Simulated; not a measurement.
**Telling isomers of CH8AlN apart by their spectra**

These gas-phase data were calculated for one isomer of CH8AlN at PBE-D3(BJ)/def2-SVP (harmonic, unscaled wavenumbers; equilibrium rotational constants with average atomic masses):

* rotational constants: 21.48, 4.433, 4.079 GHz
* all wavenumbers above 1500 cm⁻¹: 3461, 3393, 3100, 3078, 2981, 1813, 1802, 1800, 1569
* dipole moment: 5.36 D (PBE0/def2-TZVPD)

Candidates:

(1) `[CH3][AlH2-][NH3+]`, a singlet
(2) `C[NH2+][AlH3-]`, a singlet

Task: Assign the data to one candidate and say why.

Result: Candidate (2). 2 modes lie between 3250 and 3800 cm⁻¹, one for each N–H bond, while (1) has 3.

The same quantities for all candidates:

|  | rotational constants (GHz) | wavenumbers above 1500 cm⁻¹ | dipole (D) | E above the lowest, PBE-D3(BJ)/def2-SVP (kcal/mol) |
| --- | --- | --- | --- | --- |
| (1) | 12.73, 5.326, 4.18 | 3501, 3499, 3379, 3040, 3038, 2949, 1800, 1789, 1576, 1575 | 5.18 | 0.0 |
| (2) | 21.48, 4.433, 4.079 | 3461, 3393, 3100, 3078, 2981, 1813, 1802, 1800, 1569 | 5.36 | 13.2 |

Programs: an electronic-structure code.

Run times: 6 timed runs behind this (inputs of 11 atoms) took 4.2 to 52 s of wall time each (median 7.1 s), on 2 threads of Arm Neoverse V1. Launch command: `dft run input.yaml --threads 2 --pin off --max-ram 4350MiB --events-out events.jsonl --progress --plain --runs-dir runs`. The hosts were shared, and the program was a development build.
